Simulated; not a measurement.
# C3H4Cl2: ladder of methods at one geometry, by script

How do the methods compare on C3H4Cl2, in result and in cost? Aim: a ladder of methods at one geometry, for C3H4Cl2, run from a script.

All numbers are computed with an electronic-structure code, driven from Python. The levels of theory stand in the script.

### 1 The structure

Bond lengths: Cl1–C2 1.821 Å, C2–Cl3 1.781 Å, C2–C4 1.542 Å, C2–C5 1.486 Å, C4–C5 1.559 Å, C4–H6 1.020 Å, C4–H7 1.083 Å, C5–H8 1.092 Å, C5–H9 1.086 Å. Angles (14 of 18 angles, heavy atoms first): Cl1–C2–Cl3 114.9°, Cl1–C2–C4 115.4°, Cl1–C2–C5 118.3°, Cl3–C2–C4 118.8°, Cl3–C2–C5 117.3°, C4–C2–C5 61.9°, C2–C4–C5 57.3°, C2–C5–C4 60.8°, C2–C4–H6 121.1°, C2–C4–H7 116.1°, C5–C4–H6 118.2°, C5–C4–H7 114.0°, C2–C5–H8 118.2°, C2–C5–H9 121.9°.

No structure file is read: the coordinates are typed or built in the script.

### 2 The code

Input file methods_c3h4cl2.py:

```python
"""One geometry of C3H4Cl2, method by method."""

from dataclasses import dataclass
from pathlib import Path
import logging
import sys

import dft as az
import numpy as np

logging.basicConfig(stream=sys.stdout, format="%(levelname)s %(message)s")
log = logging.getLogger("calc")
log.setLevel(logging.INFO)


@dataclass(frozen=True)
class Settings:
    basis_set: str = "cc-pVDZ"


settings = Settings()


def main() -> None:
    geometry_ang = [
        ("Cl", (1.0789, -2.0769, -0.1643)),
        ("C", (0.0315, -0.6251, -0.497)),
        ("Cl", (-0.8895, -0.6983, -2.0196)),
        ("C", (0.614, 0.7293, -0.0442)),
        ("C", (-0.6087, 0.061, 0.6551)),
        ("H", (1.4946, 0.7786, 0.4682)),
        ("H", (0.3583, 1.5861, -0.6544)),
        ("H", (-0.3964, -0.311, 1.6591)),
        ("H", (-1.5942, 0.5101, 0.58)),
    ]
    system = az.Crystal.molecule()
    for symbol, xyz in geometry_ang:
        system = system.atom(symbol, xyz)

    base = system.calculation().basis(gaussian=settings.basis_set)

    log.info("functional    E (Ha)        dipole (D)   HOMO (eV)  LUMO (eV)")
    for name in ["r2scan", "r2scan0", "pbe", "hse06", "lc_wpbe", "pbe0"]:
        data = base.functional(name).forces().orbitals().run(threads=1, backend="cpu", runs_dir="runs").report
        lines = Path(data["orbitals_path"]).read_text().splitlines()
        field_of = lambda key: [line.split("=")[1].strip() for line in lines if line.startswith(key)]
        orbitals = [(27.211386 * float(e), s, float(n)) for e, s, n in zip(field_of("Ene="), field_of("Spin="), field_of("Occup="))]
        homo = max(e for e, _, n in orbitals if n > 0.5)
        lumo = min(e for e, _, n in orbitals if n < 0.5)
        dipole = 4.803205 * np.linalg.norm(data["charge_distribution"]["dipole_moment_e_ang"])
        log.info(f"{name:10s} {data['free_energy_ev'] / 27.211386246:14.6f} {dipole:9.3f} {homo:11.3f} {lumo:10.3f}")


if __name__ == "__main__":
    main()
```

### 3 The run

Run with:

```console
$ python methods_c3h4cl2.py
```

What it wrote:

```text
INFO functional    E (Ha)        dipole (D)   HOMO (eV)  LUMO (eV)
INFO r2scan       -1036.964108     2.379      -6.902     -1.133
INFO r2scan0      -1036.947100     2.421      -8.156     -0.115
INFO pbe          -1036.560896     2.197      -6.559     -1.240
INFO hse06        -1036.631613     2.321      -7.546     -0.560
INFO lc_wpbe      -1036.763981     2.343     -10.731      2.369
INFO pbe0         -1036.653737     2.322      -7.950     -0.169
```

Wall time 40 s (1 thread of Arm Neoverse V1, shared host); peak memory 0.3 GiB.

### 4 The runs side by side

One row for each of the 6 runs:

| run | functional | energy (eV) | SCF cycles | CPU time (s) |
| --- | --- | --- | --- | --- |
| 1 | r2scan | -28217.2309 | 19 | 9.1 |
| 2 | r2scan0 | -28216.7681 | 17 | 10 |
| 3 | pbe | -28206.2589 | 18 | 3.8 |
| 4 | hse06 | -28208.1832 | 18 | 6.2 |
| 5 | lc_wpbe | -28211.7851 | 18 | 4.9 |
| 6 | pbe0 | -28208.7852 | 17 | 5.2 |

Totals hang on method, basis and potentials, so only like runs compare.

The fields below are those of run 1.

### 5 The molecule's orbitals and density

The fields below are evaluated on a grid from the run's orbitals.

Frontier orbitals at r2SCAN/cc-pVDZ, with the share of their density that lies nearest to each atom:

| orbital | energy (eV) | lies on |
| --- | --- | --- |
| HOMO-1 | -7.65 | Cl1 66 %; Cl3 17 % |
| HOMO | -6.90 | Cl1, Cl3 about 29 % each; C2, C4 about 14 % each; C5 7 % |
| LUMO | -1.13 | Cl1 35 %; C2 33 %; Cl3 23 % |

ELF in a plane through or near 2 of the atoms.

Values, 10 rows by 14 columns:
```
0.00 0.00 0.00 0.00 0.00 0.00 0.00 0.00 0.00 0.00 0.00 0.00 0.00 0.00
0.00 0.00 0.01 0.05 0.14 0.12 0.01 0.00 0.00 0.00 0.00 0.00 0.00 0.00
0.00 0.01 0.23 0.57 0.75 0.64 0.05 0.02 0.73 0.48 0.02 0.00 0.00 0.00
0.00 0.06 0.56 0.82 0.83 0.50 0.03 0.72 1.00 0.96 0.28 0.00 0.00 0.00
0.00 0.01 0.14 0.28 0.23 0.39 0.76 0.51 0.62 0.59 0.09 0.00 0.00 0.00
0.00 0.00 0.04 0.14 0.23 0.55 0.84 0.51 0.62 0.56 0.11 0.00 0.00 0.00
0.00 0.12 0.71 0.89 0.43 0.69 0.17 0.07 0.54 0.31 0.04 0.00 0.00 0.00
0.00 0.07 0.54 0.81 0.36 0.83 0.68 0.03 0.00 0.00 0.00 0.00 0.00 0.00
0.00 0.00 0.06 0.22 0.55 0.66 0.41 0.04 0.00 0.00 0.00 0.00 0.00 0.00
0.00 0.00 0.00 0.00 0.03 0.04 0.01 0.00 0.00 0.00 0.00 0.00 0.00 0.00
```
The map spans 8.8 Å across and 8.2 Å up, centred on the molecule. Atoms in the plane (x, y in Å): C4 (0.5, 0.2), H6 (0.8, 1.2).

On the surface of density 0.002 e/bohr³ the electrostatic potential runs from -0.67 V near Cl1 to 1.11 V near H9.

### 6 What came out

| quantity | value |
| --- | --- |
| runs compared | 6 |
| HOMO-LUMO gap of the mean field (r2SCAN/cc-pVDZ) | 5.77 eV |

All 6 runs converged (17 to 19 cycles). Notes:
- The geometry is a force-field or estimated start, not a minimum of this method, and the basis set is short of its limit. A lower total doesn't mark the better method: functionals have no common bound, and MP2 and coupled cluster aren't variational.
- Levels such as HOMO and LUMO are orbital energies: with these approximate functionals they aren't the ionisation energy and electron affinity, and their gap isn't the fundamental gap.
- For Al to Cl the sets with a tight d function, cc-pV(X+d)Z, are usual.
- hse06 follows the composition of plane-wave codes, whose totals differ by tens of mHa, up to about 0.1 Ha, from the form usual in Gaussian-basis programs (wpbeh).
